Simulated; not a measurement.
# doublet AlH+ at 6 levels

We compute a comparison of 6 runs (U-r2SCAN0/3-21G, UBLYP/3-21G, U-wB97X/cc-pVTZ, UBHLYP/cc-pVTZ, UCCSDT(Q)/cc-pVTZ, UCCSD/cc-pVTZ) of doublet AlH+. 

The calculation is run with an electronic-structure code.

45 further runs of the same task are left out: 45 set aside as unsound or not needed.

## 1. The molecule

AlH+: 2 atoms, total charge +1, spin state doublet. SMILES of the parent species: `[AlH]`. The coordinates come from a PBE0-D4/def2-TZVP relaxation. That shape belongs to the parent species and isn't relaxed for this state.

Bond lengths: Al1–H2 1.665 Å.

## 2. A single-point energy at U-r2SCAN0/3-21G (run 1)

The input, job.yaml:

```yaml
crystal:
  periodic: [false, false, false]
  atoms:
    - {symbol: Al, position_ang: [-0.000000, 0.000000, -0.025640]}
    - {symbol: H, position_ang: [0.000000, -0.000000, 1.639110]}
basis:
  gaussian:
    orbitals: 3-21G.json
total_charge: 1
magnetization:
  spin_polarized: true
  initial_magnetization: 1
hamiltonian:
  xc: {name: r2SCAN0}
accuracy: high
```

The basis set 3-21G is read from a file made from the Basis Set Exchange's data (not shown).

Launch:

```bash
dft run job.yaml --threads 1 --pin off --max-ram 3480MiB --events-out events.jsonl --progress --plain --runs-dir runs
```

The log of the run:

```text
Warning: RAYON_NUM_THREADS=1 ignored (pool sized by the plan → 1); use --threads N
Functional definition: r2SCAN0
  name "r2SCAN0"
  parameter a = 0.25
  parameter k0 = 0.174
  parameter k1 = 0.065
  parameter a1 = 4.9479
  exchange = (1 - a)*r2scan_x(k0 = k0, k1 = k1, a1 = a1) + a*exact_x
  correlation = r2scan_c
280 factors; integrals over basis functions are off by at most 2.6e-9 eV
mean field evaluation 1: about -6565.0227 eV, gradient 7.1e0 eV
mean field evaluation 2: about -6565.5492 eV, gradient 3.6e0 eV
mean field evaluation 4: about -6565.7202 eV, gradient 1.4e-1 eV
mean field evaluation 8: about -6565.7185 eV, gradient 1.4e-2 eV
mean field evaluation 16: about -6565.7185 eV, gradient 1.7e-7 eV
mean field -6565.71854288 eV, -241.2857060468 hartree, gradient 1.6e-8 eV, S^2 0.766305; 0 other end points of the search recorded, 0 dependent functions left out
reference -6565.71854533 eV, -241.2857061369 hartree; 7, 6 occupied and 8, 9 virtual orbitals, 280 factors
Total energy: -6565.71854533 eV, -241.2857061369 hartree
```

Wall time 1.7 s (1 thread of Arm Neoverse V2, shared host); peak memory 0.14 GiB.

## 3. The energy at UBLYP/3-21G (run 2)

The input, molecule.yaml:

```yaml
basis:
  gaussian:
    orbitals: 3-21G.json
crystal:
  periodic: [false, false, false]
  atoms:
    - {symbol: Al, position_ang: [-0.000000, 0.000000, -0.025640]}
    - {symbol: H, position_ang: [0.000000, -0.000000, 1.639110]}
magnetization:
  spin_polarized: true
  initial_magnetization: 1
hamiltonian:
  xc: {name: BLYP}
total_charge: 1
accuracy: high
```

The basis set 3-21G is read from a file made from the Basis Set Exchange's data (not shown).

Launch:

```bash
dft run molecule.yaml --threads 1 --pin off --max-ram 3480MiB --events-out events.jsonl --progress --plain --runs-dir runs
```

The log of the run:

```text
Warning: RAYON_NUM_THREADS=1 ignored (pool sized by the plan → 1); use --threads N
Functional definition: BLYP
  name "BLYP"
  parameter beta = 0.0042
  parameter a = 0.04918
  parameter b = 0.132
  parameter c = 0.2533
  parameter d = 0.349
  exchange = b88_x(beta = beta)
  correlation = lyp_c(a = a, b = b, c = c, d = d)
280 factors; integrals over basis functions are off by at most 2.6e-9 eV
mean field evaluation 1: about -6565.7373 eV, gradient 1.0e1 eV
mean field evaluation 2: about -6565.2453 eV, gradient 1.1e1 eV
mean field evaluation 4: about -6566.9706 eV, gradient 1.5e-1 eV
mean field evaluation 8: about -6566.9674 eV, gradient 1.3e-3 eV
mean field evaluation 16: about -6566.9674 eV, gradient 2.0e-9 eV
mean field -6566.96744450 eV, -241.3316023348 hartree, gradient 2.0e-9 eV, S^2 0.756198; 0 other end points of the search recorded, 0 dependent functions left out
reference -6566.96747942 eV, -241.3316036184 hartree; 7, 6 occupied and 8, 9 virtual orbitals, 280 factors
Total energy: -6566.96747942 eV, -241.3316036184 hartree
```

Wall time 0.6 s (1 thread of Arm Neoverse V2, shared host).

Run 3 isn't shown in full; the table further down has it.

## 4. The energy at UBHLYP/cc-pVTZ (run 4)

The input, molecule.yaml:

```yaml
crystal:
  periodic: [false, false, false]
  atoms:
    - {symbol: Al, position_ang: [-0.000000, 0.000000, -0.025640]}
    - {symbol: H, position_ang: [0.000000, -0.000000, 1.639110]}
basis:
  gaussian:
    orbitals: cc-pVTZ
total_charge: 1
magnetization:
  spin_polarized: true
  initial_magnetization: 1
hamiltonian:
  xc: {name: BHLYP}
accuracy: high
```

Launch:

```bash
dft run molecule.yaml --threads 1 --pin off --max-ram 3480MiB --events-out events.jsonl --progress --plain --runs-dir runs
```

The log of the run:

```text
Warning: RAYON_NUM_THREADS=1 ignored (pool sized by the plan → 1); use --threads N
Functional definition: BHLYP
  name "BHLYP"
  parameter a = 0.5
  exchange = (1 - a)*b88_x + a*exact_x
  correlation = lyp_c
629 factors; integrals over basis functions are off by at most 3.7e-9 eV
mean field evaluation 1: about -6603.1410 eV, gradient 7.7e0 eV
mean field evaluation 2: about -6603.7893 eV, gradient 2.7e0 eV
mean field evaluation 4: about -6603.8698 eV, gradient 2.1e-1 eV
mean field evaluation 8: about -6603.8692 eV, gradient 4.4e-3 eV
mean field evaluation 16: about -6603.8692 eV, gradient 5.5e-8 eV
mean field -6603.86918157 eV, -242.6877161594 hartree, gradient 6.1e-8 eV, S^2 0.766472; 0 other end points of the search recorded, 0 dependent functions left out
reference -6603.86920021 eV, -242.6877168445 hartree; 7, 6 occupied and 41, 42 virtual orbitals, 629 factors
Total energy: -6603.86920021 eV, -242.6877168445 hartree
```

Wall time 1.3 s (1 thread of Arm Neoverse V2, shared host); peak memory 0.11 GiB.

Run 5 isn't shown in full; the table further down has it.

## 5. A single-point energy at UCCSD/cc-pVTZ (run 6)

Changes to molecule.yaml since step 4:

```diff
@@ -12,4 +12,7 @@
   initial_magnetization: 1
-hamiltonian:
-  xc: {name: BHLYP}
+correlation:
+  method: ccsd
+  frozen_orbitals: {Al: 5, H: 0}
 accuracy: high
+scf:
+  omitted_lower_state_checks: [cluster_reference, increment]
```

Launch:

```bash
dft run molecule.yaml --threads 1 --pin off --max-ram 3480MiB --events-out events.jsonl --progress --plain --runs-dir runs
```

The log of the run:

```text
Warning: RAYON_NUM_THREADS=1 ignored (pool sized by the plan → 1); use --threads N
Functional definition: HF
  name "HF"
  exchange = exact_x
  correlation = 0
these checks for a lower state are left out or cut short: cluster_reference, increment
629 factors; integrals over basis functions are off by at most 3.7e-9 eV
mean field evaluation 1: about -6589.9013 eV, gradient 5.9e0 eV
mean field evaluation 2: about -6589.9020 eV, gradient 5.9e0 eV
mean field evaluation 4: about -6590.4504 eV, gradient 8.5e-1 eV
mean field evaluation 8: about -6590.4680 eV, gradient 9.3e-4 eV
mean field -6590.46797417 eV, -242.1952308711 hartree, gradient 4.6e-8 eV, S^2 0.785606; 0 other end points of the search recorded, 0 dependent functions left out
5 core orbitals not correlated: weight in the atoms' cores, before any rotation towards them, 1.000 or more for the frozen orbitals, at most 0.000 for the correlated occupied ones
reference -6590.46797417 eV, -242.1952308711 hartree; 2, 1 occupied and 41, 42 virtual orbitals, 629 factors
second order -0.89758379 eV of doubles, -0.00000000 eV of singles
cycle   1  -1.09985333 eV  change   -2.0e-1 eV  update   4.8e-2
cycle   2  -1.24106249 eV  change   -1.4e-1 eV  update   2.5e-2
cycle   3  -1.25251475 eV  change   -1.1e-2 eV  update   7.8e-3
cycle   4  -1.25529427 eV  change   -2.8e-3 eV  update   2.4e-3
cycle   5  -1.25530246 eV  change   -8.2e-6 eV  update   1.2e-3
cycle   6  -1.25548298 eV  change   -1.8e-4 eV  update   4.8e-4
cycle   7  -1.25558638 eV  change   -1.0e-4 eV  update   1.4e-4
cycle   8  -1.25550999 eV  change    7.6e-5 eV  update   3.5e-5
cycle   9  -1.25552056 eV  change   -1.1e-5 eV  update   1.1e-5
cycle  10  -1.25551976 eV  change    8.0e-7 eV  update   2.7e-6
cycle  11  -1.25552038 eV  change   -6.2e-7 eV  update   6.8e-7
cycle  12  -1.25552033 eV  change    5.2e-8 eV  update   1.5e-7
cycle  13  -1.25552036 eV  change   -3.0e-8 eV  update   4.2e-8
cycle  14  -1.25552033 eV  change    2.7e-8 eV  update   2.1e-8
cycle  15  -1.25552032 eV  change    1.4e-8 eV  update   1.2e-8
cycle  16  -1.25552032 eV  change    4.8e-9 eV  update   4.6e-8
cycle  17  -1.25552034 eV  change   -2.2e-8 eV  update   1.9e-8
cycle  18  -1.25552034 eV  change  -4.8e-10 eV  update   4.1e-9
cycle  19  -1.25552034 eV  change    1.7e-9 eV  update   1.2e-9
cycle  20  -1.25552034 eV  change   5.3e-10 eV  update  3.0e-10
cycle  21  -1.25552034 eV  change   8.8e-11 eV  update  1.2e-10
Total energy: -6591.72349450 eV, -242.2413703924 hartree
Checks for a lower state left out: cluster_reference, increment
```

Run time: 0.79 s. Hardware: 1 thread of Arm Neoverse V2, shared host; peak memory 0.14 GiB.

## 6. All runs side by side

```tsv
run	level	frozen core orbitals	energy (Eh)	⟨S²⟩	wall time
1	U-r2SCAN0/3-21G	–	-241.285706	0.766	1.7 s
2	UBLYP/3-21G	–	-241.331604	0.756	0.6 s
3	U-wB97X/cc-pVTZ	–	-242.667493	0.759	6.9 s
4	UBHLYP/cc-pVTZ	–	-242.687717	0.766	1.3 s
5	UCCSDT(Q)/cc-pVTZ	5	-242.242227	0.786	5.4 s
6	UCCSD/cc-pVTZ	5	-242.241370	0.786	0.79 s
```

## 7. Outcome

| quantity | value |
| --- | --- |
| run 6: total energy | -242.24137 Eh |
| run 6: correlation energy (5 core orbitals frozen) | -46.1 mEh |
| run 6: ⟨S²⟩ of the reference determinant | 0.786 |
| run 6: T1 diagnostic | 0.024 |

In words: Totals of different functionals can't be ranked against each other. All runs together took 17 s, the longest 6.9 s.
